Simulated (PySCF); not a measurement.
CH₃O, SMILES C=[OH+], charge +1. Atoms are numbered in the order given.

```xyz
5

C     -0.0341    -0.6279     0.0000
O      0.1320     0.6149     0.0000
H      0.8862    -1.2280     0.0000
H     -1.0372    -1.0817     0.0000
H     -0.7009     1.1580     0.0000
```
Charge +1, spin multiplicity 1.

Geometry: PBE-D3(BJ)/def2-TZVP. The isomer is the one that the SMILES or the coordinates give; other isomers of the formula were not compared.

The numbers are results of PySCF with PBE/def2-TZVPD, not measurements.

Mulliken values depend strongly on the basis, most of all with diffuse functions as here. ESP charges are fitted to the potential on shells at 1.4 to 2.0 van der Waals radii. Atomic charges (e):

| atom | ESP fit | meta-Löwdin | IAO | Mulliken |
|---|---|---|---|---|
| C1 | ? | 0.29 | 0.23 | 0.10 |
| O2 | ? | -0.14 | -0.18 | -0.10 |
| H3 | ? | 0.22 | 0.26 | 0.30 |
| H4 | ? | 0.20 | 0.24 | 0.28 |
| H5 | ? | 0.43 | 0.45 | 0.41 |

Problem. What belongs in the gaps? (Estimate from the structure and the level; the computed values follow.)

Solution. 
- C1, ESP fit: 0.30
- O2, ESP fit: -0.17
- H3, ESP fit: 0.22
- H4, ESP fit: 0.18
- H5, ESP fit: 0.47
